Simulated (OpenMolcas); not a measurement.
# BH2 (boron dihydride): a chain of runs

Aim: a single-point energy (ROHF/3-21G), then the energy (FCI/3-21G) of BH2 (boron dihydride). 

The results are computed with OpenMolcas 26.06.

## Step 1: Starting point

The species is BH2 (3 atoms), meant as a doublet with charge 0. As SMILES, `[BH2]`. The B1–H3 distance was set to 2.898 Å, away from the relaxed value. At this shape a bond of the SMILES string is far longer than usual.

Bond lengths: B1–H2 1.159 Å.

## Step 2: A single-point energy at ROHF/3-21G (run 1)

mol.xyz reads:

```xyz
3

B      1.471420     0.813085     0.906064
H      1.488600     1.964635     1.038404
H     -0.542860    -0.819090    -0.389630
```

step1.inp reads:

```
&GATEWAY
BasLib=$CurrDir
Coord=mol.xyz
Basis=3-21G
Group=NoSym
&SEWARD
&SCF
UHF
Spin=2
PrOrbitals=1 1
&RASSCF
FileOrb=$Project.UnaOrb
Spin=2
Nactel=1 0 0
Inactive=3
Ras2=1
OutOrbitals=Canonical
OrbListing=Nothing
```

The basis set 3-21G is read from a file made from the Basis Set Exchange's data (not shown).

On the command line:

```
$ export MOLCAS_MEM=1860
$ pymolcas step1.inp > step1.log
```

The log of the run (excerpt; [...] marks lines left out):

```text
--- Start Module: gateway ---
[...]
--- Stop Module: gateway /rc=_RC_ALL_IS_WELL_ ---
[...]
      Basis functions           13
[...]
--- Start Module: scf ---
[...]
       Convergence after  18 Iterations
[...]
::    Total SCF energy                                -25.4790924862
[...]
      Total spin, S                                     0.7104869158
[...]
--- Stop Module: scf /rc=_RC_ALL_IS_WELL_ ---
--- Start Module: rasscf ---
[...]
      Number of active orbitals                  1
[...]
      Spin quantum number                      0.5
[...]
      Active orbitals                            1
[...]
      Number of CSFs                             1
[...]
      Number of root(s) required                 1
[...]
      Convergence after 10 iterations
[...]
      printout of CI-coefficients larger than  0.05 for root  1
      energy=     -25.469755
      conf/sym  1     Coeff  Weight
             1  u   1.00000 1.00000
      Natural orbitals and occupation numbers for root  1
      sym 1:   1.000000
      ************************************************************************************************************************
      *                                                    Final results                                                     *
[...]
::    RASSCF root number  1 Total energy:    -25.46975532
[...]
      Total electronic charge=    7.000000
      Total            charge=   -0.000000
[...]
      Dipole Moment (debye):
      Origin of the operator (angstrom)=    1.3169    0.7759    0.8160
                   X=  1.0128E-02               Y=  1.7738E+00               Z=  1.9476E-01           Total=  1.7845E+00
      Quadrupole Moment (debye*angstrom):
[...]
--- Stop Module: rasscf /rc=_RC_ALL_IS_WELL_ ---
[...]
```

It took 2.5 s on 1 thread of Arm Neoverse V1, shared host; peak memory 0.37 GiB.

## Step 3: A single-point energy at FCI/3-21G (run 2)

mol.xyz is that of step 2.

step2.inp reads:

```
>>> EXPORT MOLCAS_PRINT=2

&GATEWAY
 BasLib=$CurrDir
 Coord=mol.xyz
 Basis=3-21G
 Group=NoSym

&SEWARD

&RASSCF
 FileOrb=$CurrDir/step1.RasOrb
 Spin=2
 Nactel=5 0 0
 Inactive=1
 Ras2=12
 CIRoot=3 3 1
 OrbListing=Nothing
 CIOnly
```

The basis set 3-21G is read from a file made from the Basis Set Exchange's data (not shown).

On the command line:

```
$ export MOLCAS_MEM=1860
$ pymolcas step2.inp > step2.log
```

The log of the run (excerpt; [...] marks lines left out):

```text
--- Start Module: gateway ---
[...]
--- Stop Module: gateway /rc=_RC_ALL_IS_WELL_ ---
--- Start Module: seward ---
[...]
      Basis functions           13
--- Stop Module: seward /rc=_RC_ALL_IS_WELL_ ---
--- Start Module: rasscf ---
[...]
      Number of active orbitals                 12
[...]
      Spin quantum number                      0.5
[...]
      Active orbitals                           12
[...]
      Number of CSFs                          8580
[...]
      Number of root(s) required                 3
[...]
      printout of CI-coefficients larger than  0.05 for root  1
      energy=     -25.530975
      conf/sym  111111111111     Coeff  Weight
             1  22u000000000  -0.94243 0.88818
            15  20u200000000  -0.13093 0.01714
            16  udu200000000  -0.07783 0.00606
            22  2ud0u0000000  -0.14951 0.02235
            41  2uu0d0000000  -0.08977 0.00806
            58  20u020000000  -0.12907 0.01666
[...]
      Natural orbitals and occupation numbers for root  1
      sym 1:   1.972548   1.846284   0.998513   0.060579   0.088701   0.019435   0.004631   0.000323   0.000738   0.007050
               0.000068   0.001131
      Natural orbitals and occupation numbers for root  2
      sym 1:   1.965985   1.268858   1.004765   0.016894   0.712445   0.017811   0.005232   0.000108   0.004223   0.002780
               0.000151   0.000748
      Natural orbitals and occupation numbers for root  3
      sym 1:   1.966330   1.242577   0.751244   0.996001   0.013544   0.017410   0.005216   0.004522   0.000099   0.002440
               0.000039   0.000580
[...]
::    RASSCF root number  1 Total energy:    -25.53097511
::    RASSCF root number  2 Total energy:    -25.50056074
::    RASSCF root number  3 Total energy:    -25.49824886
[...]
      Total electronic charge=    7.000000
      Total            charge=    0.000000
[...]
      Dipole Moment (debye):
      Origin of the operator (angstrom)=    1.3169    0.7759    0.8160
                   X= -5.3770E-03               Y=  1.3320E-01               Z=  1.1206E-02           Total=  1.3377E-01
      Quadrupole Moment (debye*angstrom):
[...]
--- Stop Module: rasscf /rc=_RC_ALL_IS_WELL_ ---
[...]
```

Wall time 2.1 s (1 thread of Arm Neoverse V1, shared host); peak memory 0.37 GiB.

The roots found:

```csv
excited state,energy (eV)
1,0.828
2,0.891
```

## Step 4: What came out

| quantity | value |
| --- | --- |
| run 1, ROHF/3-21G: total energy | -25.46976 Eh |
| run 1, ROHF/3-21G: dipole moment | 1.78 D |
| run 2, FCI/3-21G: total energy | -25.53098 Eh |
| run 2, FCI/3-21G: lowest excitation energy within this active space | 0.83 eV |
